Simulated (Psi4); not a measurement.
**CH3OS (SMILES [O]CS): UPBE/def2-TZVP (sweep point 3)**

What is the energy change on altering one bond length of CH3OS at UPBE/def2-TZVP (sweep point 3)? 

Program for the calculation: Psi4 1.11.

## 1. The molecule

The species is CH3OS (6 atoms), meant as a doublet with charge 0. As SMILES, `[O]CS`. Geometry: relaxed at GFN2-xTB. This is one conformer, not always the lowest.

Bond lengths: O1–C2 1.252 Å, C2–S3 1.936 Å, C2–H4 1.114 Å, C2–H5 1.114 Å, S3–H6 1.331 Å. Angles: O1–C2–S3 116.6°, O1–C2–H4 117.0°, O1–C2–H5 117.0°, S3–C2–H4 99.0°, S3–C2–H5 99.2°, C2–S3–H6 95.4°, H4–C2–H5 105.2°.

## 2. The energy at UPBE/def2-TZVP (sweep point 3)

File job.in:

```
memory 1.6 GB

molecule {
  0 2
  O      0.748080     0.134510    -1.200400
  C      0.055100    -0.435820    -0.327570
  S     -0.493620     0.642700     1.183040
  H      0.529070    -1.279790     0.222880
  H     -0.942020    -0.818230    -0.644280
  H      0.103390     1.756620     0.766330
  symmetry c1
}

set globals {
  basis def2-TZVP
  reference uks
  puream true
  scf_type pk
  dft_radial_points 99
  dft_spherical_points 590
  maxiter 150
}

E, wfn = energy('pbe', return_wfn=True)
```

Command:

```console
$ psi4 -i job.in -o job.out -n 1
```

job.out:

```text
Psi4 1.11 release

   => Loading Basis Set <=

    Name: DEF2-TZVP
    Role: ORBITAL
    Keyword: BASIS

         ---------------------------------------------------------
                                   SCF
                              UKS Reference
                        1 Threads,   1525 MiB Core
         ---------------------------------------------------------

  ==> Geometry <==

    Molecular point group: c1
    Full point group: C1

    Geometry (in Angstrom), charge = 0, multiplicity = 2:

       Center              X                  Y                   Z               Mass
    ------------   -----------------  -----------------  -----------------  -----------------
         O            0.803125800784    -0.137372669234    -1.439177942700    15.994914619570
         C            0.110145800784    -0.707702669234    -0.566347942700    12.000000000000
         S           -0.438574199216     0.370817330766     0.944262057300    31.972071174400
         H            0.584115800784    -1.551672669234    -0.015897942700     1.007825032230
         H           -0.886974199216    -1.090112669234    -0.883057942700     1.007825032230
         H            0.158435800784     1.484737330766     0.527552057300     1.007825032230

  Running in c1 symmetry.

  Rotational constants: A =      1.40514  B =      0.18635  C =      0.16976 [cm^-1]
  Rotational constants: A =  42124.97207  B =   5586.75510  C =   5089.22376 [MHz]
  Nuclear repulsion =   98.216177587269470

  Charge       = 0
  Multiplicity = 2
  Electrons    = 33
  Nalpha       = 17
  Nbeta        = 16

  ==> Algorithm <==

  SCF Algorithm Type is PK.
  DIIS enabled.
  MOM disabled.
  Fractional occupation disabled.
  Guess Type is SAD.
  Energy threshold   = 1.00e-06
  Density threshold  = 1.00e-06
  Integral threshold = 1.00e-12

  ==> Primary Basis <==

  Basis Set: DEF2-TZVP
    Blend: DEF2-TZVP
    Number of shells: 47
    Number of basis functions: 117
    Number of Cartesian functions: 132
    Spherical Harmonics?: true
    Max angular momentum: 3

  ==> DFT Potential <==

   => LibXC <=

    Version 7.1.2

   => Composite Functional: PBE <=

    PBE GGA Exchange-Correlation Functional

    Deriv               =              1
    GGA                 =           TRUE
    Meta                =          FALSE

    Exchange Hybrid     =          FALSE
    MP2 Hybrid          =          FALSE

   => Exchange Functionals <=

    1.0000     XC_GGA_X_PBE

   => Correlation Functionals <=

    1.0000     XC_GGA_C_PBE

   => LibXC Density Thresholds  <==

    XC_GGA_C_PBE:  1.00E-12
    XC_GGA_X_PBE:  1.00E-15

   => Molecular Quadrature <=

    Radial Scheme          =       TREUTLER
    Pruning Scheme         =           NONE
    Nuclear Scheme         =       TREUTLER

    Blocking Scheme        =         OCTREE
    BS radius alpha        =              1
    Pruning alpha          =              1
    Radial Points          =             99
    Spherical Points       =            590
    Total Points           =         333440
    Total Blocks           =           2418
    Max Points             =            256
    Max Functions          =            115
    Weights Tolerance      =       1.00E-15

  ==> Integral Setup <==

  Using in-core PK algorithm.
   Calculation information:
      Number of atoms:                   6
      Number of AO shells:              47
      Number of primitives:             85
      Number of atomic orbitals:       132
      Number of basis functions:       117

      Integral cutoff                 1.00e-12
      Number of threads:                 1

  Performing in-core PK
  Using 47658312 doubles for integral storage.
  We computed 596134 shell quartets total.
  Whereas there are 636756 unique shell quartets.

  ==> DiskJK: Disk-Based J/K Matrices <==

    J tasked:                  Yes
    K tasked:                   No
    wK tasked:                  No
    Memory [MiB]:             1029
    Schwarz Cutoff:          1E-12

  Cached 11.1% of DFT collocation blocks in 0.100 [GiB].

  Minimum eigenvalue in the overlap matrix is 1.5702654587E-03.
  Reciprocal condition number of the overlap matrix is 2.4041382112E-04.
    Using symmetric orthogonalization.

  ==> Pre-Iterations <==

  SCF Guess: Superposition of Atomic Densities via on-the-fly atomic UHF (no occupation information).

   -------------------------
    Irrep   Nso     Nmo
   -------------------------
     A        117     117
   -------------------------
    Total     117     117
   -------------------------

  ==> Iterations <==

                        Total Energy        Delta E     RMS |[F,P]|

   @UKS iter SAD:  -512.67631441270885   -5.12676e+02   0.00000e+00
   @UKS iter   1:  -512.46786664410047    2.08448e-01   8.96105e-03 DIIS/ADIIS
   @UKS iter   2:  -502.47525632391108    9.99261e+00   2.73070e-02 DIIS/ADIIS
   @UKS iter   3:  -512.86611955879528   -1.03909e+01   4.52937e-03 DIIS/ADIIS
   @UKS iter   4:  -512.82313521942547    4.29843e-02   5.42408e-03 DIIS/ADIIS
   @UKS iter   5:  -512.99097255945503   -1.67837e-01   1.42391e-03 DIIS/ADIIS
   @UKS iter   6:  -512.99417052333365   -3.19796e-03   1.09607e-03 DIIS/ADIIS
   @UKS iter   7:  -513.00355635006883   -9.38583e-03   4.87224e-04 DIIS/ADIIS
   @UKS iter   8:  -513.00549988815897   -1.94354e-03   1.05578e-04 DIIS/ADIIS
   @UKS iter   9:  -513.00557931066339   -7.94225e-05   4.22823e-05 DIIS
   @UKS iter  10:  -513.00559451192612   -1.52013e-05   5.39473e-06 DIIS
   @UKS iter  11:  -513.00559464397486   -1.32049e-07   2.84249e-06 DIIS
   @UKS iter  12:  -513.00559471104793   -6.70731e-08   4.81933e-07 DIIS
  Energy and wave function converged.

  ==> Post-Iterations <==

   Electrons on quadrature grid:
      Nalpha   =   17.0000000380 ; deviation = 3.798e-08
      Nbeta    =   16.0000000432 ; deviation = 4.323e-08
      Ntotal   =   33.0000000812 ; deviation = 8.120e-08

   @Spin Contamination Metric:   2.575865166E-03
   @S^2 Expected:                7.500000000E-01
   @S^2 Observed:                7.525758652E-01
   @S   Expected:                5.000000000E-01
   @S   Observed:                5.000000000E-01

    Orbital Energies [Eh]
    ---------------------

    Alpha Occupied:

       1A    -88.060925     2A    -18.768514     3A     -9.983409
       4A     -7.688254     5A     -5.708770     6A     -5.704560
       7A     -5.703618     8A     -0.971435     9A     -0.699493
      10A     -0.589749    11A     -0.460928    12A     -0.411912
      13A     -0.399008    14A     -0.353048    15A     -0.272425
      16A     -0.234222    17A     -0.233723

    Alpha Virtual:

      18A     -0.037359    19A      0.004802    20A      0.033006
      21A      0.068041    22A      0.080857    23A      0.156029
      24A      0.176842    25A      0.196357    26A      0.221200
      27A      0.246702    28A      0.273585    29A      0.281107
      30A      0.313549    31A      0.344130    32A      0.344675
      33A      0.379938    34A      0.380808    35A      0.385887
      36A      0.421608    37A      0.443565    38A      0.544392
      39A      0.549274    40A      0.596064    41A      0.720961
      42A      0.724313    43A      0.757526    44A      0.813764
      45A      0.885394    46A      0.929273    47A      0.988535
      48A      1.270945    49A      1.295446    50A      1.302228
      51A      1.312656    52A      1.339269    53A      1.362732
      54A      1.394968    55A      1.434177    56A      1.437602
      57A      1.440922    58A      1.495306    59A      1.526768
      60A      1.542377    61A      1.548294    62A      1.621631
      63A      1.631607    64A      1.652911    65A      1.699398
      66A      1.708431    67A      1.743480    68A      1.779201
      69A      1.884428    70A      1.969178    71A      1.987366
      72A      2.001535    73A      2.091679    74A      2.098704
      75A      2.136124    76A      2.254239    77A      2.346522
      78A      2.382408    79A      2.485702    80A      2.496929
      81A      2.594014    82A      2.735314    83A      2.795272
      84A      2.842343    85A      2.852422    86A      2.892608
      87A      2.952653    88A      2.974787    89A      3.034855
      90A      3.068452    91A      3.298280    92A      3.315909
      93A      3.466065    94A      3.495803    95A      3.506365
      96A      3.611288    97A      3.977345    98A      4.018869
      99A      4.274489   100A      5.013486   101A      5.030413
     102A      5.337626   103A      5.361876   104A      5.872478
     105A      5.891249   106A      6.014182   107A      6.174997
     108A      6.189417   109A      6.626790   110A      6.690468
     111A      6.833812   112A      8.657271   113A      8.749037
     114A      9.029397   115A     18.591392   116A     22.295268
     117A     43.175053

    Beta Occupied:

       1A    -88.059576     2A    -18.756931     3A     -9.983687
       4A     -7.687013     5A     -5.707957     6A     -5.703806
       7A     -5.699933     8A     -0.951631     9A     -0.691396
      10A     -0.577839    11A     -0.439899    12A     -0.400622
      13A     -0.395049    14A     -0.347913    15A     -0.235341
      16A     -0.224423

    Beta Virtual:

      17A     -0.201681    18A     -0.034769    19A      0.009787
      20A      0.039354    21A      0.079051    22A      0.086130
      23A      0.161084    24A      0.180899    25A      0.205361
      26A      0.223692    27A      0.255683    28A      0.284115
      29A      0.285024    30A      0.318207    31A      0.351480
      32A      0.355325    33A      0.385269    34A      0.387380
      35A      0.401792    36A      0.433159    37A      0.448767
      38A      0.549494    39A      0.566096    40A      0.598474
      41A      0.729304    42A      0.734827    43A      0.763084
      44A      0.818932    45A      0.897424    46A      0.932566
      47A      0.992644    48A      1.279307    49A      1.303618
      50A      1.313402    51A      1.317208    52A      1.344985
      53A      1.372568    54A      1.400849    55A      1.438361
      56A      1.445707    57A      1.452896    58A      1.518585
      59A      1.541023    60A      1.558449    61A      1.559462
      62A      1.631146    63A      1.639005    64A      1.670762
      65A      1.707580    66A      1.723907    67A      1.752310
      68A      1.784704    69A      1.897626    70A      1.976428
      71A      2.002926    72A      2.014552    73A      2.101420
      74A      2.102471    75A      2.159065    76A      2.271867
      77A      2.353128    78A      2.410687    79A      2.499357
      80A      2.499802    81A      2.611553    82A      2.742002
      83A      2.798479    84A      2.864894    85A      2.878449
      86A      2.900322    87A      2.956676    88A      2.977741
      89A      3.041020    90A      3.073750    91A      3.302346
      92A      3.324758    93A      3.469830    94A      3.508676
      95A      3.509541    96A      3.617215    97A      3.994160
      98A      4.028434    99A      4.287116   100A      5.053148
     101A      5.069003   102A      5.363428   103A      5.387056
     104A      5.878280   105A      5.926606   106A      6.031907
     107A      6.226419   108A      6.238078   109A      6.670883
     110A      6.696911   111A      6.850635   112A      8.665826
     113A      8.751044   114A      9.031614   115A     18.594167
     116A     22.295589   117A     43.188425

    Final Occupation by Irrep:
              A
    DOCC [    16 ]
    SOCC [     1 ]
    NA   [    17 ]
    NB   [    16 ]

  @UKS Final Energy:  -513.00559471104793

   => Energetics <=

    Nuclear Repulsion Energy =             98.2161775872694705
    One-Electron Energy =                -901.6048981060760070
    Two-Electron Energy =                 330.8464465273661972
    DFT Exchange-Correlation Energy =     -40.4633207196076512
    Empirical Dispersion Energy =           0.0000000000000000
    VV10 Nonlocal Energy =                  0.0000000000000000
    Total Energy =                       -513.0055947110479337

  UHF NO Occupations:
  HONO-2 :   15  A 1.9998208
  HONO-1 :   16  A 1.9993894
  HONO-0 :   17  A 1.0000000
  LUNO+0 :   18  A 0.0006106
  LUNO+1 :   19  A 0.0001792
  LUNO+2 :   20  A 0.0001247
  LUNO+3 :   21  A 0.0001217

Computation Completed

Properties will be evaluated at   0.000000,   0.000000,   0.000000 [a0]

Properties computed using the SCF density matrix

 Multipole Moments:

 ------------------------------------------------------------------------------------
     Multipole            Electronic (a.u.)      Nuclear  (a.u.)        Total (a.u.)
 ------------------------------------------------------------------------------------

 L = 1.  Multiply by 2.5417464519 to convert [e a0] to [Debye]
 Dipole X            :         -0.1368770           -0.1431063           -0.2799833
 Dipole Y            :          0.7317656           -1.0755718           -0.3438062
 Dipole Z            :          0.6231605           -0.3301769            0.2929836
 Magnitude           :                                                    0.5314440

 ------------------------------------------------------------------------------------

	total time  =         17 seconds =       0.28 minutes

    Psi4 run time: 0:00:17.13
```

Wall time 18 s (1 thread of AMD EPYC 9R45 (Zen 5), shared host); peak memory 0.71 GiB.

[end of part 1 of 2]
